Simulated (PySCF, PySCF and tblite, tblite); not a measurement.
# C₅H₁₂: telling isomers apart by computed NMR, part 2 of 4

PySCF and tblite. Atoms count from 0.

## 8. Shieldings, isomer B, conformer 1: CAM-B3LYP/pcSseg-1 in chloroform

Job settings and geometry (Å):

```
{"job": {"xc": "CAM-B3LYP", "basis": "pcSseg-1", "solvent": "chloroform", "kind": "nmr", "pop": false}, "charge": 0, "multiplicity": 1}
C     -2.355172    -0.539783     0.095780
C     -0.864365    -0.608320    -0.212988
C     -0.180449     0.736583     0.023677
C      1.292732     0.751810    -0.384917
C      2.170001    -0.135750     0.490459
H     -2.844298     0.193647    -0.542045
H     -2.515943    -0.251237     1.132464
H     -2.827145    -1.505916    -0.068669
H     -0.723422    -0.905244    -1.255042
H     -0.405385    -1.371937     0.416897
H     -0.263584     1.001920     1.080411
H     -0.709550     1.501994    -0.550160
H      1.380132     0.433098    -1.426301
H      1.659573     1.779353    -0.322850
H      1.901229    -1.182807     0.378322
H      2.062964     0.137878     1.538084
H      3.215685    -0.023261     0.212437
```

The log of the run:

```text
coarse grid: 12872 points
cycle   1  E = -197.5431558755  dE =  3.669e-01  |g| = 3.146e-01  |ddm| = 3.294e+00
cycle   2  E = -197.5540846060  dE = -1.093e-02  |g| = 2.566e-01  |ddm| = 4.445e-01
cycle   3  E = -197.5707108744  dE = -1.663e-02  |g| = 1.901e-02  |ddm| = 1.996e-01
cycle   4  E = -197.5708100354  dE = -9.916e-05  |g| = 5.742e-03  |ddm| = 2.189e-02
cycle   5  E = -197.5708170913  dE = -7.056e-06  |g| = 1.681e-03  |ddm| = 5.136e-03
final grid: 120504 points
cycle   6  E = -197.6151960227  dE = -3.295e-05  |g| = 4.881e-03  |ddm| = 1.673e-02
cycle   7  E = -197.6151972334  dE = -1.211e-06  |g| = 4.421e-03  |ddm| = 7.351e-03
cycle   8  E = -197.6152021330  dE = -4.900e-06  |g| = 1.341e-04  |ddm| = 3.324e-03
cycle   9  E = -197.6152021373  dE = -4.223e-09  |g| = 8.362e-05  |ddm| = 2.547e-04
cycle  10  E = -197.6152021389  dE = -1.637e-09  |g| = 1.453e-05  |ddm| = 7.036e-05
cycle  11  E = -197.6152021390  dE = -6.116e-11  |g| = 2.259e-06  |ddm| = 2.003e-05
converged SCF energy = -197.6152021390

GIAO shielding tensors (ppm)
atom      isotropic    diamagn.    paramagn.     s11        s22        s33       span
  0 C      168.103     244.783     -76.681    156.315    161.387    186.606     30.291
  1 C      159.373     247.567     -88.194    143.732    165.622    168.765     25.033
  2 C      146.858     248.469    -101.611    133.823    142.209    164.542     30.719
  3 C      158.112     245.794     -87.682    150.271    154.926    169.140     18.870
  4 C      170.245     246.392     -76.147    154.809    170.780    185.145     30.336
  5 H       30.807      29.457       1.350     26.754     28.954     36.712      9.958
  6 H       30.856      29.706       1.150     26.697     29.149     36.721     10.025
  7 H       30.484      28.251       2.233     25.851     27.852     37.749     11.898
  8 H       30.782      32.451      -1.668     25.838     30.736     35.773      9.935
  9 H       30.132      32.947      -2.815     24.583     31.404     34.409      9.826
 10 H       30.656      33.241      -2.584     26.764     30.542     34.662      7.899
 11 H       30.294      32.729      -2.436     25.385     30.386     35.110      9.725
 12 H       30.513      31.556      -1.043     26.393     29.421     35.725      9.331
 13 H       30.119      30.379      -0.260     24.787     29.016     36.555     11.768
 14 H       30.546      31.141      -0.596     25.747     30.437     35.452      9.705
 15 H       31.088      30.365       0.723     27.160     29.094     37.010      9.850
 16 H       30.614      28.292       2.322     26.104     27.880     37.857     11.753
```

Wall time 16 s (1 thread of Arm Neoverse V2, shared host).

This run: HOMO -10.07 eV, LUMO 2.56 eV; dipole 0.05 D.

## 9. Single-point energy, isomer B, conformer 1: PBE0/def2-TZVP in chloroform

The job, as its differences from that of step 8:

```diff
@@ -1,2 +1,2 @@
-{"job": {"xc": "CAM-B3LYP", "basis": "pcSseg-1", "solvent": "chloroform", "kind": "nmr", "pop": false}, "charge": 0, "multiplicity": 1}
+{"job": {"xc": "PBE0", "basis": "def2-TZVP", "solvent": "chloroform", "kind": "sp"}, "charge": 0, "multiplicity": 1}
 C     -2.355172    -0.539783     0.095780
```

The log of the run:

```text
coarse grid: 12872 points
cycle   1  E = -197.5433916952  dE =  1.928e-01  |g| = 4.397e-01  |ddm| = 2.611e+00
cycle   2  E = -197.5317357396  dE =  1.166e-02  |g| = 4.970e-01  |ddm| = 7.308e-01
cycle   3  E = -197.5962000622  dE = -6.446e-02  |g| = 2.332e-02  |ddm| = 4.033e-01
cycle   4  E = -197.5962805456  dE = -8.048e-05  |g| = 1.437e-02  |ddm| = 2.602e-02
cycle   5  E = -197.5963273707  dE = -4.683e-05  |g| = 3.392e-03  |ddm| = 1.017e-02
cycle   6  E = -197.5963300397  dE = -2.669e-06  |g| = 3.378e-04  |ddm| = 2.191e-03
final grid: 120504 points
cycle   7  E = -197.5840432105  dE = -9.460e-05  |g| = 9.059e-03  |ddm| = 7.740e-02
cycle   8  E = -197.5840378793  dE =  5.331e-06  |g| = 1.006e-02  |ddm| = 1.477e-02
cycle   9  E = -197.5840636540  dE = -2.577e-05  |g| = 4.004e-04  |ddm| = 7.397e-03
cycle  10  E = -197.5840636848  dE = -3.076e-08  |g| = 1.986e-04  |ddm| = 5.295e-04
cycle  11  E = -197.5840636937  dE = -8.937e-09  |g| = 4.895e-05  |ddm| = 1.453e-04
cycle  12  E = -197.5840636943  dE = -5.580e-10  |g| = 5.018e-06  |ddm| = 4.210e-05
converged SCF energy = -197.5840636943
```

It took 11 s on 1 thread of Arm Neoverse V2, shared host.

In short: HOMO -8.60 eV, LUMO 1.40 eV; dipole 0.08 D.

## 10. Shieldings, isomer B, conformer 2: CAM-B3LYP/pcSseg-1 in chloroform

Job settings and geometry (Å):

```
{"job": {"xc": "CAM-B3LYP", "basis": "pcSseg-1", "solvent": "chloroform", "kind": "nmr", "pop": false}, "charge": 0, "multiplicity": 1}
C     -2.546380     0.063057     0.083339
C     -1.202212    -0.201406     0.750414
C     -0.031754     0.098801    -0.182794
C      1.316799    -0.164216     0.483044
C      2.482616     0.139457    -0.449889
H     -2.624432     1.105359    -0.218491
H     -3.363429    -0.158109     0.766336
H     -2.662164    -0.557947    -0.802380
H     -1.153173    -1.246483     1.065130
H     -1.115264     0.416943     1.646908
H     -0.080761     1.144222    -0.497161
H     -0.117673    -0.519145    -1.080001
H      1.401399     0.452835     1.380727
H      1.365850    -1.209730     0.796387
H      2.428086    -0.478465    -1.343631
H      3.430906    -0.056584     0.045296
H      2.464589     1.183442    -0.755276
```

The log of the run:

```text
coarse grid: 12872 points
cycle   1  E = -197.5450433793  dE =  3.651e-01  |g| = 3.128e-01  |ddm| = 3.301e+00
cycle   2  E = -197.5564870359  dE = -1.144e-02  |g| = 2.503e-01  |ddm| = 4.426e-01
cycle   3  E = -197.5723575412  dE = -1.587e-02  |g| = 1.764e-02  |ddm| = 1.947e-01
cycle   4  E = -197.5724490091  dE = -9.147e-05  |g| = 4.221e-03  |ddm| = 2.160e-02
cycle   5  E = -197.5724527496  dE = -3.740e-06  |g| = 1.544e-03  |ddm| = 4.086e-03
final grid: 120504 points
cycle   6  E = -197.6164284098  dE = -3.316e-05  |g| = 4.705e-03  |ddm| = 1.587e-02
cycle   7  E = -197.6164297135  dE = -1.304e-06  |g| = 4.152e-03  |ddm| = 7.035e-03
cycle   8  E = -197.6164340711  dE = -4.358e-06  |g| = 1.341e-04  |ddm| = 3.181e-03
cycle   9  E = -197.6164340747  dE = -3.594e-09  |g| = 9.423e-05  |ddm| = 2.544e-04
cycle  10  E = -197.6164340768  dE = -2.118e-09  |g| = 9.242e-06  |ddm| = 6.866e-05
cycle  11  E = -197.6164340768  dE = -3.121e-11  |g| = 1.737e-06  |ddm| = 1.871e-05
converged SCF energy = -197.6164340768

GIAO shielding tensors (ppm)
atom      isotropic    diamagn.    paramagn.     s11        s22        s33       span
  0 C      168.231     244.743     -76.512    156.373    161.716    186.604     30.231
  1 C      156.180     246.683     -90.502    143.714    154.150    170.678     26.964
  2 C      144.458     249.665    -105.207    122.640    139.664    171.070     48.431
  3 C      156.168     246.705     -90.537    143.706    154.131    170.666     26.960
  4 C      168.230     244.791     -76.561    156.375    161.717    186.597     30.222
  5 H       30.793      29.729       1.064     26.755     29.098     36.526      9.771
  6 H       30.523      27.667       2.857     25.933     27.848     37.789     11.855
  7 H       30.794      29.772       1.022     26.755     29.099     36.528      9.774
  8 H       30.434      32.017      -1.583     25.684     30.512     35.105      9.421
  9 H       30.435      31.975      -1.539     25.687     30.516     35.103      9.416
 10 H       30.589      34.094      -3.504     26.434     31.433     33.902      7.468
 11 H       30.586      34.124      -3.538     26.434     31.418     33.906      7.472
 12 H       30.435      31.991      -1.556     25.687     30.517     35.101      9.414
 13 H       30.433      32.034      -1.601     25.686     30.507     35.105      9.420
 14 H       30.794      29.803       0.991     26.755     29.101     36.526      9.772
 15 H       30.524      27.712       2.812     25.934     27.848     37.789     11.855
 16 H       30.793      29.761       1.032     26.754     29.098     36.527      9.773
```

Run time: 14 s. Hardware: 1 thread of Arm Neoverse V2, shared host.

In short: HOMO -10.11 eV, LUMO 2.54 eV; dipole 0.07 D.

## 11. Single-point energy, isomer B, conformer 2: PBE0/def2-TZVP in chloroform

The job, as its differences from that of step 10:

```diff
@@ -1,2 +1,2 @@
-{"job": {"xc": "CAM-B3LYP", "basis": "pcSseg-1", "solvent": "chloroform", "kind": "nmr", "pop": false}, "charge": 0, "multiplicity": 1}
+{"job": {"xc": "PBE0", "basis": "def2-TZVP", "solvent": "chloroform", "kind": "sp"}, "charge": 0, "multiplicity": 1}
 C     -2.546380     0.063057     0.083339
```

The log of the run:

```text
coarse grid: 12872 points
cycle   1  E = -197.5458209532  dE =  1.916e-01  |g| = 4.371e-01  |ddm| = 2.604e+00
cycle   2  E = -197.5367157358  dE =  9.105e-03  |g| = 4.848e-01  |ddm| = 7.280e-01
cycle   3  E = -197.5982326611  dE = -6.152e-02  |g| = 1.875e-02  |ddm| = 4.017e-01
cycle   4  E = -197.5982795588  dE = -4.690e-05  |g| = 1.254e-02  |ddm| = 2.191e-02
cycle   5  E = -197.5983153948  dE = -3.584e-05  |g| = 3.041e-03  |ddm| = 9.094e-03
cycle   6  E = -197.5983175565  dE = -2.162e-06  |g| = 2.763e-04  |ddm| = 1.906e-03
final grid: 120504 points
cycle   7  E = -197.5853239873  dE = -8.728e-05  |g| = 8.690e-03  |ddm| = 6.522e-02
cycle   8  E = -197.5853199357  dE =  4.052e-06  |g| = 9.443e-03  |ddm| = 1.353e-02
cycle   9  E = -197.5853427075  dE = -2.277e-05  |g| = 3.000e-04  |ddm| = 7.066e-03
cycle  10  E = -197.5853427230  dE = -1.545e-08  |g| = 1.781e-04  |ddm| = 3.822e-04
cycle  11  E = -197.5853427304  dE = -7.405e-09  |g| = 3.669e-05  |ddm| = 1.249e-04
cycle  12  E = -197.5853427307  dE = -3.114e-10  |g| = 3.116e-06  |ddm| = 2.830e-05
converged SCF energy = -197.5853427307
```

It took 10 s on 1 thread of Arm Neoverse V2, shared host.

This run: HOMO -8.65 eV, LUMO 1.37 eV; dipole 0.10 D.

## 12. Shieldings, isomer B, conformer 3: CAM-B3LYP/pcSseg-1 in chloroform

Job settings and geometry (Å):

```
{"job": {"xc": "CAM-B3LYP", "basis": "pcSseg-1", "solvent": "chloroform", "kind": "nmr", "pop": false}, "charge": 0, "multiplicity": 1}
C     -1.895564     0.602634     0.223430
C     -0.974697    -0.537769     0.641627
C     -0.031365    -0.992182    -0.473283
C      0.958995     0.069743    -0.953617
C      1.930443     0.521972     0.130225
H     -2.435060     0.342315    -0.685013
H     -1.332576     1.514199     0.040409
H     -2.622296     0.807254     1.006757
H     -1.586383    -1.394277     0.936663
H     -0.395780    -0.236404     1.516001
H     -0.632497    -1.316867    -1.326699
H      0.532002    -1.859422    -0.118960
H      1.529725    -0.352203    -1.784830
H      0.415571     0.933803    -1.338943
H      2.680282     1.188651    -0.290116
H      2.439774    -0.334736     0.566727
H      1.412428     1.055320     0.922954
```

The log of the run:

```text
coarse grid: 12872 points
cycle   1  E = -197.5419422423  dE =  3.700e-01  |g| = 3.160e-01  |ddm| = 3.290e+00
cycle   2  E = -197.5521367087  dE = -1.019e-02  |g| = 2.639e-01  |ddm| = 4.496e-01
cycle   3  E = -197.5696371516  dE = -1.750e-02  |g| = 2.082e-02  |ddm| = 2.065e-01
cycle   4  E = -197.5697511796  dE = -1.140e-04  |g| = 6.087e-03  |ddm| = 2.305e-02
cycle   5  E = -197.5697589539  dE = -7.774e-06  |g| = 1.824e-03  |ddm| = 5.622e-03
final grid: 120504 points
cycle   6  E = -197.6142632155  dE = -3.222e-05  |g| = 4.894e-03  |ddm| = 1.431e-02
cycle   7  E = -197.6142642007  dE = -9.852e-07  |g| = 4.526e-03  |ddm| = 7.332e-03
cycle   8  E = -197.6142693175  dE = -5.117e-06  |g| = 1.356e-04  |ddm| = 3.408e-03
cycle   9  E = -197.6142693223  dE = -4.803e-09  |g| = 5.664e-05  |ddm| = 2.120e-04
cycle  10  E = -197.6142693230  dE = -7.070e-10  |g| = 1.824e-05  |ddm| = 5.664e-05
converged SCF energy = -197.6142693230

GIAO shielding tensors (ppm)
atom      isotropic    diamagn.    paramagn.     s11        s22        s33       span
  0 C      172.092     246.678     -74.586    156.500    173.857    185.918     29.418
  1 C      164.189     246.496     -82.307    154.586    165.584    172.397     17.811
  2 C      149.963     246.966     -97.004    142.303    148.761    158.824     16.521
  3 C      164.205     246.470     -82.265    154.610    165.622    172.383     17.772
  4 C      172.160     246.696     -74.537    156.625    173.909    185.945     29.320
  5 H       31.194      30.180       1.014     27.148     28.929     37.505     10.357
  6 H       30.589      31.398      -0.809     25.688     30.574     35.505      9.817
  7 H       30.655      28.848       1.807     26.134     27.859     37.971     11.837
  8 H       30.359      30.555      -0.197     24.838     29.118     37.121     12.283
  9 H       30.251      32.315      -2.064     26.146     29.772     34.835      8.688
 10 H       30.333      31.729      -1.396     25.770     29.093     36.136     10.366
 11 H       30.332      31.777      -1.445     25.771     29.090     36.136     10.365
 12 H       30.360      30.424      -0.064     24.840     29.119     37.121     12.281
 13 H       30.253      32.197      -1.944     26.140     29.786     34.832      8.692
 14 H       30.659      28.793       1.866     26.135     27.864     37.977     11.842
 15 H       31.195      30.233       0.962     27.150     28.916     37.521     10.371
 16 H       30.593      31.445      -0.853     25.684     30.591     35.504      9.820
```

Run time: 14 s. Hardware: 1 thread of Arm Neoverse V2, shared host.

This run: HOMO -10.13 eV, LUMO 2.42 eV; dipole 0.02 D.

## 13. Single-point energy, isomer B, conformer 3: PBE0/def2-TZVP in chloroform

The job, as its differences from that of step 12:

```diff
@@ -1,2 +1,2 @@
-{"job": {"xc": "CAM-B3LYP", "basis": "pcSseg-1", "solvent": "chloroform", "kind": "nmr", "pop": false}, "charge": 0, "multiplicity": 1}
+{"job": {"xc": "PBE0", "basis": "def2-TZVP", "solvent": "chloroform", "kind": "sp"}, "charge": 0, "multiplicity": 1}
 C     -1.895564     0.602634     0.223430
```

The log of the run:

```text
coarse grid: 12872 points
cycle   1  E = -197.5421444924  dE =  1.952e-01  |g| = 4.418e-01  |ddm| = 2.624e+00
cycle   2  E = -197.5271601613  dE =  1.498e-02  |g| = 5.117e-01  |ddm| = 7.440e-01
cycle   3  E = -197.5951629688  dE = -6.800e-02  |g| = 2.848e-02  |ddm| = 4.182e-01
cycle   4  E = -197.5953084542  dE = -1.455e-04  |g| = 1.394e-02  |ddm| = 3.378e-02
cycle   5  E = -197.5953511453  dE = -4.269e-05  |g| = 4.031e-03  |ddm| = 1.092e-02
cycle   6  E = -197.5953549539  dE = -3.809e-06  |g| = 4.083e-04  |ddm| = 2.663e-03
final grid: 120504 points
cycle   7  E = -197.5830098978  dE = -8.484e-05  |g| = 8.870e-03  |ddm| = 8.905e-02
cycle   8  E = -197.5830036973  dE =  6.201e-06  |g| = 1.007e-02  |ddm| = 1.546e-02
cycle   9  E = -197.5830293567  dE = -2.566e-05  |g| = 4.909e-04  |ddm| = 7.445e-03
cycle  10  E = -197.5830294099  dE = -5.318e-08  |g| = 1.644e-04  |ddm| = 7.048e-04
cycle  11  E = -197.5830294156  dE = -5.682e-09  |g| = 5.962e-05  |ddm| = 1.525e-04
cycle  12  E = -197.5830294164  dE = -8.379e-10  |g| = 6.142e-06  |ddm| = 4.565e-05
converged SCF energy = -197.5830294164
```

Run time: 11 s. Hardware: 1 thread of Arm Neoverse V2, shared host.

This run: HOMO -8.66 eV, LUMO 1.29 eV; dipole 0.07 D.

## 14. Shieldings, isomer B, conformer 4: CAM-B3LYP/pcSseg-1 in chloroform

Job settings and geometry (Å):

```
{"job": {"xc": "CAM-B3LYP", "basis": "pcSseg-1", "solvent": "chloroform", "kind": "nmr", "pop": false}, "charge": 0, "multiplicity": 1}
C      1.623427     0.480374     0.797741
C      1.363340    -0.630978    -0.211646
C      0.063186    -0.461827    -1.000445
C     -1.211388    -0.567794    -0.150864
C     -1.789330     0.786984     0.244853
H      2.604193     0.353909     1.252089
H      0.880958     0.467260     1.591070
H      1.596139     1.452589     0.309914
H      1.343705    -1.592577     0.307419
H      2.193076    -0.660431    -0.922825
H      0.043085    -1.237092    -1.770127
H      0.076756     0.502465    -1.512779
H     -1.974139    -1.108696    -0.715759
H     -1.001330    -1.151747     0.747542
H     -2.682555     0.653586     0.852195
H     -2.063330     1.354206    -0.642429
H     -1.072791     1.371800     0.814140
```

The log of the run:

```text
coarse grid: 12872 points
cycle   1  E = -197.5390695836  dE =  3.644e-01  |g| = 3.150e-01  |ddm| = 3.287e+00
cycle   2  E = -197.5493212104  dE = -1.025e-02  |g| = 2.621e-01  |ddm| = 4.458e-01
cycle   3  E = -197.5665841272  dE = -1.726e-02  |g| = 2.087e-02  |ddm| = 2.062e-01
cycle   4  E = -197.5667001038  dE = -1.160e-04  |g| = 5.808e-03  |ddm| = 2.289e-02
cycle   5  E = -197.5667071797  dE = -7.076e-06  |g| = 1.695e-03  |ddm| = 5.601e-03
final grid: 120504 points
cycle   6  E = -197.6112207717  dE = -3.185e-05  |g| = 4.937e-03  |ddm| = 1.543e-02
cycle   7  E = -197.6112218379  dE = -1.066e-06  |g| = 4.552e-03  |ddm| = 7.385e-03
cycle   8  E = -197.6112270155  dE = -5.178e-06  |g| = 1.380e-04  |ddm| = 3.428e-03
cycle   9  E = -197.6112270205  dE = -5.016e-09  |g| = 5.604e-05  |ddm| = 2.272e-04
cycle  10  E = -197.6112270212  dE = -7.134e-10  |g| = 1.786e-05  |ddm| = 6.450e-05
converged SCF energy = -197.6112270212

GIAO shielding tensors (ppm)
atom      isotropic    diamagn.    paramagn.     s11        s22        s33       span
  0 C      169.101     247.124     -78.024    155.455    170.808    181.040     25.585
  1 C      155.645     245.595     -89.950    145.276    153.091    168.569     23.292
  2 C      150.682     246.964     -96.282    139.674    153.004    159.369     19.695
  3 C      158.866     246.392     -87.526    143.751    159.098    173.748     29.997
  4 C      166.020     246.416     -80.396    150.772    162.001    185.286     34.514
  5 H       30.567      28.743       1.824     25.964     27.840     37.898     11.934
  6 H       30.508      31.656      -1.148     26.230     30.432     34.863      8.633
  7 H       31.016      30.922       0.094     27.376     29.283     36.390      9.015
  8 H       30.494      31.052      -0.558     26.379     29.105     36.000      9.621
  9 H       30.135      30.090       0.045     24.858     28.787     36.761     11.904
 10 H       29.842      31.163      -1.321     24.459     29.167     35.899     11.439
 11 H       30.956      32.574      -1.618     27.411     30.424     35.033      7.621
 12 H       30.012      30.549      -0.537     24.667     29.090     36.278     11.611
 13 H       30.662      32.118      -1.455     27.059     30.009     34.920      7.861
 14 H       30.654      28.882       1.772     26.142     27.690     38.130     11.988
 15 H       30.839      30.078       0.760     27.145     28.607     36.764      9.619
 16 H       30.654      31.620      -0.966     25.742     31.384     34.836      9.094
```

It took 14 s on 1 thread of Arm Neoverse V2, shared host.

In short: HOMO -10.00 eV, LUMO 2.53 eV; dipole 0.11 D.

## 15. Single-point energy, isomer B, conformer 4: PBE0/def2-TZVP in chloroform

The job, as its differences from that of step 14:

```diff
@@ -1,2 +1,2 @@
-{"job": {"xc": "CAM-B3LYP", "basis": "pcSseg-1", "solvent": "chloroform", "kind": "nmr", "pop": false}, "charge": 0, "multiplicity": 1}
+{"job": {"xc": "PBE0", "basis": "def2-TZVP", "solvent": "chloroform", "kind": "sp"}, "charge": 0, "multiplicity": 1}
 C      1.623427     0.480374     0.797741
```

The log of the run:

```text
coarse grid: 12872 points
cycle   1  E = -197.5391843819  dE =  1.906e-01  |g| = 4.403e-01  |ddm| = 2.632e+00
cycle   2  E = -197.5246620054  dE =  1.452e-02  |g| = 5.088e-01  |ddm| = 7.547e-01
cycle   3  E = -197.5918633580  dE = -6.720e-02  |g| = 2.861e-02  |ddm| = 4.306e-01
cycle   4  E = -197.5920176630  dE = -1.543e-04  |g| = 1.310e-02  |ddm| = 3.341e-02
cycle   5  E = -197.5920551687  dE = -3.751e-05  |g| = 3.945e-03  |ddm| = 1.089e-02
cycle   6  E = -197.5920588134  dE = -3.645e-06  |g| = 4.371e-04  |ddm| = 2.603e-03
final grid: 120504 points
cycle   7  E = -197.5799847990  dE = -8.537e-05  |g| = 8.988e-03  |ddm| = 7.933e-02
cycle   8  E = -197.5799784390  dE =  6.360e-06  |g| = 1.022e-02  |ddm| = 1.516e-02
cycle   9  E = -197.5800048934  dE = -2.645e-05  |g| = 4.909e-04  |ddm| = 7.738e-03
cycle  10  E = -197.5800049478  dE = -5.435e-08  |g| = 1.522e-04  |ddm| = 6.529e-04
cycle  11  E = -197.5800049526  dE = -4.812e-09  |g| = 5.932e-05  |ddm| = 1.535e-04
cycle  12  E = -197.5800049534  dE = -8.267e-10  |g| = 6.360e-06  |ddm| = 4.523e-05
converged SCF energy = -197.5800049534
```

Wall time 11 s (1 thread of Arm Neoverse V2, shared host).

This run: HOMO -8.53 eV, LUMO 1.40 eV; dipole 0.16 D.

(Part 2 of 4 ends here.)
